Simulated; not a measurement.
Input:

Input:
```yaml
crystal:
  periodic: [false, false, false]
  atoms:
    - {symbol: C, position_ang: [0.00340085, 0.10411341, 0.84463058]}
    - {symbol: C, position_ang: [-0.00316901, 0.02839917, -0.68472531]}
    - {symbol: H, position_ang: [-0.87168362, -0.45775013, 1.22954120]}
    - {symbol: H, position_ang: [0.88597729, -0.45133029, 1.22167274]}
    - {symbol: H, position_ang: [-0.00176189, -0.97997600, -1.19312952]}
    - {symbol: H, position_ang: [-0.88238004, 0.54379300, -1.10483906]}
    - {symbol: H, position_ang: [0.86845721, 0.55018792, -1.11267697]}
basis:
  gaussian:
    orbitals: 6-31G*
hamiltonian:
  xc: {name: PBE0}
total_charge: -1
```

Problem. Predict the final energy.

Solution. -78.99872 Eh (PBE0/6-31G*).

It need not be the lowest isomer of its formula. Whether it binds its extra electron was not tested at this geometry.
